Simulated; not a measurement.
A geometry optimisation was started from the structure below. Formaldehyde (intended: SMILES C=O), bond C1-O2 stretched by 0.5 A.

```xyz
4

C     -0.1219     0.0243    -0.0010
O      1.5346    -0.3224     0.0075
H     -0.8988    -0.7578    -0.0113
H     -0.5138     1.0559     0.0049
```
Charge 0, spin multiplicity 1.

The numbers are results of frozen-core CCSD(T)/def2-TZVP, restricted, not measurements.

After 9 energy evaluations the energy has fallen by 82.2 kcal/mol and the intended bonds are there. The end point (C2v): minimum.

Final geometry:
Bonds (Å): C1–O2 1.209, C1–H3 1.106, C1–H4 1.106; angles (°): O2–C1–H3 121.8, O2–C1–H4 121.8, H3–C1–H4 116.3.

Bonds are judged by distance (1.2 times the sum of covalent radii, 1.32 for bridging hydrogen, 1.5 where pieces are held stiffly; atoms across a flat four-ring of two O, N, S or halogen bridges, and doubly bridged s-block atoms, are not joined).
